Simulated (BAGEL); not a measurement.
# HF/def2-SVPD (density fitting with qzvpp-jkfit) run of CH5BS (SMILES BSC)

Aim: the vertical singlet–triplet gap of CH5BS at HF/def2-SVPD (density fitting with qzvpp-jkfit), from 2 runs. 

The results are computed with BAGEL 1.2.2.

## 1. The structure to begin with

CH5BS has 8 atoms, charge 0, and is taken as a singlet. SMILES: `BSC`. The coordinates come from a PBE0-D4/def2-TZVP relaxation.

Bond lengths: B1–S2 1.749 Å, S2–C3 1.809 Å, B1–H4 1.194 Å, B1–H5 1.193 Å, C3–H6 1.090 Å, C3–H7 1.090 Å, C3–H8 1.088 Å. Angles: B1–S2–C3 105.8°, S2–B1–H4 121.2°, S2–B1–H5 115.9°, S2–C3–H6 109.1°, S2–C3–H7 109.0°, S2–C3–H8 109.9°, H4–B1–H5 123.0°, H6–C3–H7 109.0°, H6–C3–H8 109.9°, H7–C3–H8 109.9°.

## 2. A single-point energy at HF/def2-SVPD (density fitting with qzvpp-jkfit)

The input, calc.json:

```json
{ "bagel" : [

{
  "title" : "molecule",
  "basis" : "def2-svpd.json",
  "df_basis" : "qzvpp-jkfit",
  "angstrom" : true,
  "geometry" : [
    { "atom" : "B", "xyz" : [   -0.869900,    0.955400,   -0.908000 ] },
    { "atom" : "S", "xyz" : [    0.707800,    0.854100,   -0.159000 ] },
    { "atom" : "C", "xyz" : [    0.741400,   -0.735700,    0.702900 ] },
    { "atom" : "H", "xyz" : [   -1.667800,    0.075300,   -0.790300 ] },
    { "atom" : "H", "xyz" : [   -1.086100,    1.947800,   -1.532900 ] },
    { "atom" : "H", "xyz" : [    0.910600,   -0.561000,    1.765100 ] },
    { "atom" : "H", "xyz" : [    1.559600,   -1.337000,    0.307300 ] },
    { "atom" : "H", "xyz" : [   -0.203500,   -1.256000,    0.559200 ] }
  ]
},
{
  "title" : "hf"
},
{
  "title" : "print",
  "file" : "orbitals.molden",
  "orbitals" : true
}

]}
```

The basis set def2-SVPD is read from a file made from the Basis Set Exchange's data (not shown).

Command:

```sh
$ BAGEL_NUM_THREADS=1 BAGEL calc.json > calc.out
```

Output:

```text
* using 1 threads per process

  ===============================================================
  ===============================================================

  *** Geometry ***

  { "atom" : "B", "xyz" : [     -1.643873,      1.805444,     -1.715871 ] },
  { "atom" : "S", "xyz" : [      1.337548,      1.614015,     -0.300466 ] },
  { "atom" : "C", "xyz" : [      1.401043,     -1.390272,      1.328288 ] },
  { "atom" : "H", "xyz" : [     -3.151685,      0.142296,     -1.493451 ] },
  { "atom" : "H", "xyz" : [     -2.052432,      3.680809,     -2.896761 ] },
  { "atom" : "H", "xyz" : [      1.720785,     -1.060136,      3.335556 ] },
  { "atom" : "H", "xyz" : [      2.947217,     -2.526564,      0.580713 ] },
  { "atom" : "H", "xyz" : [     -0.384559,     -2.373496,      1.056735 ] },

  Number of auxiliary basis functions:      368

  Since a DF basis is specified, we compute 2- and 3-index integrals:
    o Being stored without compression. Storage requirement is 0.034 GB

  Number of basis functions:      107
  Number of electrons      :       32

    * METHOD: MOLECULE                             0.14

  *** RHF ***

  === Nuclear Repulsion ===
    94.6542449087

      * DIIS with orbital gradients will be used.

  === RHF iteration (def2-svpd.json) ===
      0       -462.74406433          0.01123301           0.05
      1       -462.82598435          0.00456312           0.05
      2       -462.83515863          0.00134515           0.05
      3       -462.83641245          0.00026078           0.05
      4       -462.83646214          0.00008394           0.05
      5       -462.83647011          0.00002762           0.05
      6       -462.83647128          0.00001016           0.05
      7       -462.83647144          0.00000327           0.05
      8       -462.83647146          0.00000078           0.05
      9       -462.83647146          0.00000023           0.05
     10       -462.83647146          0.00000007           0.05
     11       -462.83647146          0.00000003           0.05
     12       -462.83647146          0.00000001           0.05
    * SCF iteration converged.

    * Permanent dipole moment:
           (    0.025977,     0.595821,    -0.306208) a.u.

    * METHOD: HF                                   0.80

    * METHOD: PRINT                                0.02

  ===============================================================
```

It took 1.1 s on 1 thread of Arm Neoverse V2, shared host; peak memory 0.11 GiB.

## 3. The triplet at the same level

The input, input.json:

```json
{ "bagel": [

{
  "title": "molecule",
  "basis": "def2-svpd.json",
  "df_basis": "qzvpp-jkfit",
  "angstrom": true,
  "geometry": [
    { "atom": "B", "xyz": [      -0.869900,       0.955400,      -0.908000 ] },
    { "atom": "S", "xyz": [       0.707800,       0.854100,      -0.159000 ] },
    { "atom": "C", "xyz": [       0.741400,      -0.735700,       0.702900 ] },
    { "atom": "H", "xyz": [      -1.667800,       0.075300,      -0.790300 ] },
    { "atom": "H", "xyz": [      -1.086100,       1.947800,      -1.532900 ] },
    { "atom": "H", "xyz": [       0.910600,      -0.561000,       1.765100 ] },
    { "atom": "H", "xyz": [       1.559600,      -1.337000,       0.307300 ] },
    { "atom": "H", "xyz": [      -0.203500,      -1.256000,       0.559200 ] }
  ]
},

{
  "title": "uhf",
  "nopen": 2
},

{
  "title": "print",
  "file": "orbitals.molden",
  "orbitals": true
}

]}
```

The basis set def2-SVPD is read from a file made from the Basis Set Exchange's data (not shown).

Command:

```sh
$ BAGEL_NUM_THREADS=1 BAGEL input.json > input.out
```

Output:

```text
* using 1 threads per process

  ===============================================================
  ===============================================================

  *** Geometry ***

  { "atom" : "B", "xyz" : [     -1.643873,      1.805444,     -1.715871 ] },
  { "atom" : "S", "xyz" : [      1.337548,      1.614015,     -0.300466 ] },
  { "atom" : "C", "xyz" : [      1.401043,     -1.390272,      1.328288 ] },
  { "atom" : "H", "xyz" : [     -3.151685,      0.142296,     -1.493451 ] },
  { "atom" : "H", "xyz" : [     -2.052432,      3.680809,     -2.896761 ] },
  { "atom" : "H", "xyz" : [      1.720785,     -1.060136,      3.335556 ] },
  { "atom" : "H", "xyz" : [      2.947217,     -2.526564,      0.580713 ] },
  { "atom" : "H", "xyz" : [     -0.384559,     -2.373496,      1.056735 ] },

  Number of auxiliary basis functions:      368

  Since a DF basis is specified, we compute 2- and 3-index integrals:
    o Being stored without compression. Storage requirement is 0.034 GB

  Number of basis functions:      107
  Number of electrons      :       32

    * METHOD: MOLECULE                             0.14

  *** Open-shell HF ***

  === Nuclear Repulsion ===
    94.6542449087

      * DIIS with orbital gradients will be used.

  === UHF iteration (def2-svpd.json) ===
      0       -462.54772254          0.02419994           0.10
      1       -462.66400175          0.00869286           0.11
      2       -462.67858031          0.00306716           0.11
      3       -462.68103902          0.00125946           0.11
      4       -462.68178217          0.00026707           0.11
      5       -462.68183962          0.00011417           0.11
      6       -462.68185446          0.00001853           0.11
      7       -462.68185621          0.00000645           0.11
      8       -462.68185675          0.00000257           0.11
      9       -462.68185689          0.00000135           0.11
     10       -462.68185693          0.00000074           0.11
     11       -462.68185694          0.00000036           0.11
     12       -462.68185694          0.00000028           0.11
     13       -462.68185694          0.00000022           0.11
     14       -462.68185694          0.00000014           0.11
     15       -462.68185694          0.00000006           0.11
     16       -462.68185694          0.00000003           0.11
     17       -462.68185694          0.00000002           0.11
     18       -462.68185694          0.00000001           0.11
    * SCF iteration converged.

    * S^2 (UHF) is 2.0249

    * Permanent dipole moment:
           (   -1.411786,     0.878145,    -1.089679) a.u.

    * METHOD: UHF                                  2.18

    * METHOD: PRINT                                0.02

  ===============================================================
```

Run time: 2.5 s. Hardware: 1 thread of Arm Neoverse V2, shared host; peak memory 0.11 GiB.

## 4. Results

At HF/def2-SVPD (density fitting with qzvpp-jkfit):

| quantity | value |
| --- | --- |
| singlet: total energy | -462.83647 Eh |
| singlet: dipole moment | 1.70 D |
| singlet: HOMO energy | -10.39 eV |
| singlet: LUMO energy | 2.17 eV |
| singlet: HOMO–LUMO gap | 12.56 eV |
| triplet: total energy | -462.68186 Eh |
| triplet: dipole moment | 5.05 D |
| triplet: ⟨S²⟩ | 2.025 |
| vertical energy of the triplet above the singlet | 4.207 eV |

In words: At this shape the triplet lies 4.21 eV (406 kJ/mol) above the singlet.
